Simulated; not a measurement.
Rock-salt ScN was calculated with rVV10 (plane waves, PAW).

Settings: plane-wave cutoff 520 eV, 14×14×14 k mesh, Fermi–Dirac smearing 0.01 eV, scalar-relativistic PAW data made under PBE.

Pressure at four volumes; x = ln(V/11.619 Å³). One pressure is withheld.

| V (Å³/atom) | x | P (GPa) |
|---|---|---|
| 10.921 | -0.0620 | ? |
| 11.154 | -0.0408 | 8.78 |
| 11.619 | 0.0000 | 0.02 |
| 12.316 | 0.0583 | -10.20 |

Problem. Pass a parabola P(x) through the three rows shown, estimate the bulk modulus and its pressure derivative near zero pressure, and predict the withheld pressure.

Solution. Slopes between the rows: (0.02 − (8.78))/(0.0000 − (-0.0408)) = -214.71 and (-10.20 − (0.02))/(0.0583 − (0.0000)) = -175.30 GPa. Their difference over the span 0.0991 is c = 39.41/0.0991 = 397.7 GPa, so P(x) = 8.78 + (-214.71)(x − (-0.0408)) + 397.7 (x − (-0.0408))(x − (0.0000)). At the middle row B = −dP/dx = −[-214.71 + 397.7 × 0.0408] = 198.5 GPa, and B′ = dB/dP = 2c/B = 4.0. At x = -0.0620 the parabola gives 13.85 GPa; the run gives 13.90 GPa. The Birch–Murnaghan fit to the energies at all volumes has B0 = 198 GPa and B′ = 4.1.
